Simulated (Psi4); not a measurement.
# One shape, several levels: CH2NO (SMILES N[C]=O)

Aim: a comparison of 5 runs (UHF/def2-SVP, UB3PW91-VV10/STO-3G, UB3LYP/6-31G*, UM06-2X/6-31+G*, UMP2/6-31G*) of CH2NO. 

The results are computed with Psi4 1.11.

## Step 1: Starting point

The species is CH2NO (5 atoms), typed as a doublet with charge 0. SMILES: `N[C]=O`. Geometry: relaxed at GFN2-xTB.

Bond lengths: N1–C2 1.320 Å, C2–O3 1.201 Å, N1–H4 1.005 Å, N1–H5 1.021 Å. Angles: N1–C2–O3 132.7°, C2–N1–H4 120.2°, C2–N1–H5 123.0°, H4–N1–H5 116.8°.

## Step 2: A single-point energy at UHF/def2-SVP (run 1)

Contents of calc.py:

```python
import psi4

psi4.set_memory(1600000000)
psi4.set_num_threads(1)
psi4.core.set_output_file('output.dat', False)

geom = psi4.geometry("""
0 2
N     -0.334810     0.291140    -0.249700
C      0.796340    -0.319490     0.051660
O      1.111980    -1.050220     0.950730
H     -0.392270     0.873950    -1.066950
H     -1.181230     0.204620     0.314260
symmetry c1
""")

options = {'basis': 'def2-SVP', 'reference': 'uhf', 'puream': True, 'e_convergence': 1e-09, 'd_convergence': 1e-08, 'scf_type': 'pk', 'maxiter': 200}
psi4.set_options(options)

e_tot, wfn = psi4.energy("scf", return_wfn=True)
psi4.oeprop(wfn, "WIBERG_LOWDIN_INDICES", "QUADRUPOLE", "MAYER_INDICES")
print('E =', round(e_tot, 9))
```

On the command line:

```
$ python calc.py
```

output.dat:

```text
=> Loading Basis Set <=

    Name: DEF2-SVP
    Role: ORBITAL
    Keyword: BASIS

         ---------------------------------------------------------
                                   SCF
                              UHF Reference
                        1 Threads,   1525 MiB Core
         ---------------------------------------------------------

  ==> Geometry <==

    Molecular point group: c1
    Full point group: C1

    Geometry (in Angstrom), charge = 0, multiplicity = 2:

[... 87 lines left out ...]
   @UHF iter SAD:  -167.44650920168829   -1.67447e+02   0.00000e+00
[... 5 lines left out ...]
   @UHF iter   6:  -168.17980797598000   -4.48000e-05   5.25035e-05 DIIS
[... 5 lines left out ...]
   @UHF iter  12:  -168.17982862872353   -5.48999e-08   1.11632e-06 DIIS
[... 5 lines left out ...]
   @UHF iter  18:  -168.17982864723567   -1.50635e-12   6.22746e-09 DIIS
[... 8 lines left out ...]
   @S   Observed:                5.000000000E-01
[... 49 lines left out ...]
    Total Energy =                       -168.1798286472356665
[... 44 lines left out ...]
 Dipole Z            :          0.4001063           -1.1937699           -0.7936636
[... 80 lines left out ...]
  Beta Contribution:
  Irrep: 1 Size: 5 x 5

                 1                   2                   3                   4                   5

    1     0.00000000000000     0.72525354986295     0.06531327136291     0.50561695892123     0.49358034172790
    2     0.72525354986295     0.00000000000000     1.31871043253257     0.03394166423161     0.03079420152717
    3     0.06531327136291     1.31871043253257     0.00000000000000     0.00836809205616     0.00946689472628
    4     0.50561695892123     0.03394166423161     0.00836809205616     0.00000000000000     0.01731783985731
    5     0.49358034172790     0.03079420152717     0.00946689472628     0.01731783985731     0.00000000000000

  Atomic Valences:

 #  #
 Irrep: 1
      1:    3.655385151115859
      2:    4.048780434836704
      3:    2.565384946996564
      4:    1.137022811782419
      5:    1.131132009997909
```

Standard output:

```text
E = -168.179828647
```

It took 2.9 s on 1 thread of Intel Xeon Platinum 8259CL at 2.50GHz (Skylake/Cascade Lake), shared host; peak memory 0.2 GiB.

## Step 3: Energy and one-electron properties at UB3PW91-VV10/STO-3G (density fitting, IEF-PCM carbon tetrachloride) (run 2)

Contents of ch2no.py:

```python
import psi4

psi4.set_memory(1600000000)
psi4.set_num_threads(1)
psi4.set_output_file('output.dat', False)

mol = psi4.geometry("""
0 2
N     -0.63269920     0.55017486    -0.47186461
C      1.50486450    -0.60374860     0.09762325
O      2.10133766    -1.98462817     1.79661932
H     -0.74128287     1.65152615    -2.01624329
H     -2.23220119     0.38667576     0.59386533
units au
symmetry c1
""")

options = {'basis': 'STO-3G', 'reference': 'uks', 'pcm': True}
psi4.set_options(options)
psi4.pcm_helper("""
  Units = Angstrom
  Medium {
    SolverType = IEFPCM
    Solvent = CCl4
  }
  Cavity {
    Type = GePol
    RadiiSet = UFF
    Scaling = False
    Area = 0.4
    Mode = Implicit
  }
""")

E, wfn = psi4.energy("B3PW91-NL", molecule=mol, return_wfn=True)
psi4.oeprop(wfn, "WIBERG_LOWDIN_INDICES", "QUADRUPOLE", "MAYER_INDICES", "LOWDIN_CHARGES", "MULTIPOLE(3)")
print('E =', round(E, 9))
for k, v in sorted(psi4.core.scalar_variables().items()):
    print(f'{k:45s} {v:18.10f}')
```

On the command line:

```
$ python ch2no.py
```

output.dat:

```text
Psi4 1.11 release

  PCM or DDX continuum solvation does not make use of molecular symmetry: further calculations in C1 point group.

   => Loading Basis Set <=

    Name: STO-3G
    Role: ORBITAL
    Keyword: BASIS

   => B3PW91-NL: Empirical Dispersion <=

         b =       4.500000
         c =       0.009300

         ---------------------------------------------------------
                                   SCF
                              UKS Reference
                        1 Threads,   1525 MiB Core
         ---------------------------------------------------------

  ==> Geometry <==

    Molecular point group: c1
    Full point group: C1

    Geometry (in Bohr), charge = 0, multiplicity = 2:

[... 198 lines left out ...]
   @DF-UKS iter   3:  -166.76298955190273   -1.62874e-01   3.07653e-03 DIIS/ADIIS
[... 5 lines left out ...]
  Energy and wave function converged.
[... 41 lines left out ...]
    Final Occupation by Irrep:
[... 14 lines left out ...]
    Empirical Dispersion Energy =           0.0000000000000000
[... 28 lines left out ...]
 Dipole Z            :          0.7748056           -1.1937699           -0.4189643
[... 46 lines left out ...]
 Dipole Z            :          0.7748056           -1.1937699           -0.4189643
[... 89 lines left out ...]
  Beta Contribution:
  Irrep: 1 Size: 5 x 5

                 1                   2                   3                   4                   5

    1     0.00000000000000     0.67198034872174     0.08133782223080     0.47634363192791     0.46810236666324
    2     0.67198034872174     0.00000000000000     1.27440554389671     0.00047390387681     0.00247467797053
    3     0.08133782223080     1.27440554389671     0.00000000000000     0.00928304714807     0.00974498208242
    4     0.47634363192791     0.00047390387681     0.00928304714807     0.00000000000000     0.00021203644889
    5     0.46810236666324     0.00247467797053     0.00974498208242     0.00021203644889     0.00000000000000

  Atomic Valences:

 #  #
 Irrep: 1
      1:    3.402352108264109
      2:    3.460738082340779
      3:    2.350354287609690
      4:    0.972461690266134
      5:    0.974481352320266
```

Standard output:

```text
E = -166.764549914
CURRENT ENERGY                                   -166.7645499141
CURRENT REFERENCE ENERGY                         -166.7645499141
DD SOLVATION ENERGY                                 0.0000000000
DFT FUNCTIONAL TOTAL ENERGY                      -166.7614318368
DFT TOTAL ENERGY                                 -166.7614318368
DFT VV10 ENERGY                                     0.1406990836
DFT XC ENERGY                                     -17.5102345567
GRID ELECTRONS ALPHA                               12.0000016978
GRID ELECTRONS BETA                                11.0000009876
GRID ELECTRONS TOTAL                               23.0000026855
NUCLEAR REPULSION ENERGY                           64.4575279296
ONE-ELECTRON ENERGY                              -355.8980343644
PCM POLARIZATION ENERGY                            -0.0031180774
PE ENERGY                                           0.0000000000
SCF ITERATION ENERGY                             -166.7645499141
SCF ITERATIONS                                      8.0000000000
SCF TOTAL ENERGY                                 -166.7645499141
TWO-ELECTRON ENERGY                               142.0486100712
XC GRID RADIAL POINTS                              75.0000000000
XC GRID SPHERICAL POINTS                          302.0000000000
XC GRID TOTAL POINTS                           107119.0000000000
```

It took 52 s on 1 thread of Intel Xeon Platinum 8259CL at 2.50GHz (Skylake/Cascade Lake), shared host; peak memory 0.26 GiB.

Atomic charges (e):

| atom | Löwdin |
| --- | --- |
| N1 | -0.196 |
| C2 | -0.010 |
| O3 | -0.113 |
| H4 | +0.166 |
| H5 | +0.154 |

## Step 4: Energy and forces at UB3LYP/6-31G(d) (Cartesian functions) (run 3)

Contents of input.inp:

```
memory 1.6 GB

molecule mol {
  0 2
  N
  C 1 1.320298
  O 2 1.2008 1 132.65189
  H 1 1.005419 2 120.17147 3 179.9783
  H 1 1.020766 4 116.79696 2 -179.98812
  units angstrom
  symmetry c1
  no_reorient
  no_com
}

set {
  basis                6-31G*
  reference            uks
  puream               false
  e_convergence        1e-09
  d_convergence        1e-08
  scf_type             pk
  dft_radial_points    99
  dft_spherical_points 590
  maxiter              200
}

energy_value, wavefunction = gradient('b3lyp', return_wfn=True)
oeprop(wavefunction, 'DIPOLE', 'LOWDIN_CHARGES', 'MAYER_INDICES')
```

On the command line:

```
$ psi4 -i input.inp -o input.out -n 1
```

input.out:

```text
Psi4 1.11 release

gradient() will perform analytic gradient computation.

   => Loading Basis Set <=

    Name: 6-31G*
    Role: ORBITAL
    Keyword: BASIS

         ---------------------------------------------------------
                                   SCF
                              UKS Reference
                        1 Threads,   1525 MiB Core
         ---------------------------------------------------------

  ==> Geometry <==

    Molecular point group: c1
    Full point group: C1

    Geometry (in Angstrom), charge = 0, multiplicity = 2:

[... 139 lines left out ...]
                        Total Energy        Delta E     RMS |[F,P]|
[... 6 lines left out ...]
   @UKS iter   5:  -169.23099442564549   -1.72294e-03   4.13226e-04 DIIS/ADIIS
[... 5 lines left out ...]
   @UKS iter  11:  -169.23119484604496   -4.12427e-10   9.48352e-08 DIIS
[... 13 lines left out ...]
   @S^2 Observed:                7.527020542E-01
[... 49 lines left out ...]
    One-Electron Energy =                -357.6080135800947915
[... 28 lines left out ...]
 Dipole X            :         -0.0000117            0.0001644            0.0001527
[... 123 lines left out ...]
 Dipole Z            :          1.6373356           -3.0705048           -1.4331692
[... 37 lines left out ...]
  Beta Contribution:
  Irrep: 1 Size: 5 x 5

                 1                   2                   3                   4                   5

    1     0.00000000000000     0.64381559194101     0.04863940431619     0.41352899549604     0.39842709050774
    2     0.64381559194101     0.00000000000000     1.18402070056049     0.00010595819584     0.00127795676736
    3     0.04863940431619     1.18402070056049     0.00000000000000     0.00695432650465     0.00585673348824
    4     0.41352899549604     0.00010595819584     0.00695432650465     0.00000000000000    -0.00153533495487
    5     0.39842709050774     0.00127795676736     0.00585673348824    -0.00153533495487     0.00000000000000

  Atomic Valences:

 #  #
 Irrep: 1
      1:    2.925549432137980
      2:    3.245668733696931
      3:    2.131253992778829
      4:    0.841297050897953
      5:    0.855964128824640

    Psi4 run time: 0:00:20.71
```

Run time: 23 s. Hardware: 1 thread of Intel Xeon Platinum 8259CL at 2.50GHz (Skylake/Cascade Lake), shared host; peak memory 0.6 GiB.

Run 4 isn't shown in full; the table further down has it.

## Step 5: The energy at UMP2/6-31G(d) (spherical functions) (run 5)

Contents of ch2no.dat:

```
memory 1600 mb

molecule mol {
  0 2
  N     -0.63269920     0.55017486    -0.47186461
  C      1.50486450    -0.60374860     0.09762325
  O      2.10133766    -1.98462817     1.79661932
  H     -0.74128287     1.65152615    -2.01624329
  H     -2.23220119     0.38667576     0.59386533
  units au
  symmetry c1
}

set reference uhf
set puream true
set e_convergence 1e-09
set d_convergence 1e-08
set scf_type pk
set num_frozen_docc 3
set mp2_type conv
set maxiter 200

energy("mp2/6-31G*")
print_variables()
```

On the command line:

```
$ psi4 ch2no.dat ch2no.out -n 1
```

ch2no.out:

```text
Psi4 1.11 release

   => Loading Basis Set <=

    Name: 6-31G*
    Role: ORBITAL
    Keyword: BASIS

         ---------------------------------------------------------
                                   SCF
                              UHF Reference
                        1 Threads,   1525 MiB Core
         ---------------------------------------------------------

  ==> Geometry <==

    Molecular point group: c1
    Full point group: C1

    Geometry (in Bohr), charge = 0, multiplicity = 2:

[... 90 lines left out ...]
   @UHF iter   3:  -168.30075061174816   -3.47480e-02   1.24875e-03 ADIIS/DIIS
[... 8 lines left out ...]
   @UHF iter  12:  -168.30292283269634   -4.55005e-08   1.13927e-06 DIIS
[... 11 lines left out ...]
   @S^2 Expected:                7.500000000E-01
[... 52 lines left out ...]
    Total Energy =                       -168.3029228471539511
[... 115 lines left out ...]
  MAX_MOGRAD_CONVERGENCE        => (empty)
[... 102 lines left out ...]
	SOS-PI-MP2 Total Energy (a.u.)     :  -168.75148623559832
[... 38 lines left out ...]
  "SOS-PI-MP2 TOTAL ENERGY"              =>    -168.751486235598
[... 2 lines left out ...]
  Array Variable Map:
  ----------------------------------------------------------------------------
  "CURRENT DIPOLE"                       =>      -1.103220834064 ... -0.809167202713 1 by 3
  "SCF DIPOLE"                           =>      -1.103220834064 ... -0.809167202713 1 by 3
  "SCF TOTAL ENERGIES"                   =>    -167.555070768498 ... -168.302922847154 1 by 19

    Psi4 run time: 0:00:01.49
```

It took 2.9 s on 1 thread of Intel Xeon Platinum 8259CL at 2.50GHz (Skylake/Cascade Lake), shared host; peak memory 0.2 GiB.

## Step 6: All runs side by side

| run | level | task | integrals | integral approximation | energy (Eh) | dipole moment (D) | HOMO energy (eV) | LUMO energy (eV) | wall time |
| --- | --- | --- | --- | --- | --- | --- | --- | --- | --- |
| 1 | UHF/def2-SVP | energy | pk | none | -168.179829 | 4.27 | -10.28 | 2.98 | 2.9 s |
| 2 | UB3PW91-VV10/STO-3G (density fitting, IEF-PCM carbon tetrachloride) | properties | df | program's default | -166.764550 | 3.07 | -2.06 | 2.28 | 52 s |
| 3 | UB3LYP/6-31G* (Cartesian functions) | gradient | pk | none | -169.231195 | 3.76 | -5.30 | -1.42 | 23 s |
| 4 | UM06-2X/6-31+G* (spherical functions) | energy | pk | none | -169.164228 | 4.03 | -7.31 | -1.24 | 38 s |
| 5 | UMP2/6-31G* (spherical functions) | energy | pk | none | -168.743622 | – | -10.20 | 3.53 | 2.9 s |

## Step 7: Outcome

| quantity | value |
| --- | --- |
| run 5: total energy | -168.74362 Eh |
| run 5: HOMO energy (Hartree–Fock orbitals) (highest over α and β) | -10.20 eV |
| run 5: LUMO energy (Hartree–Fock orbitals) (lowest over α and β) | 3.53 eV |
| run 5: correlation energy (3 core orbitals frozen) | -440.7 mEh |
| run 5: ⟨S²⟩ | 0.761 |

Among the runs that give it from their own density at one geometry, the dipole moment runs from 3.07 D (UB3PW91-VV10/STO-3G) to 4.27 D (UHF/def2-SVP). Basis or surroundings differ between these two runs. Totals of different functionals can't be ranked against each other. All runs together took 2 min, the longest 52 s.
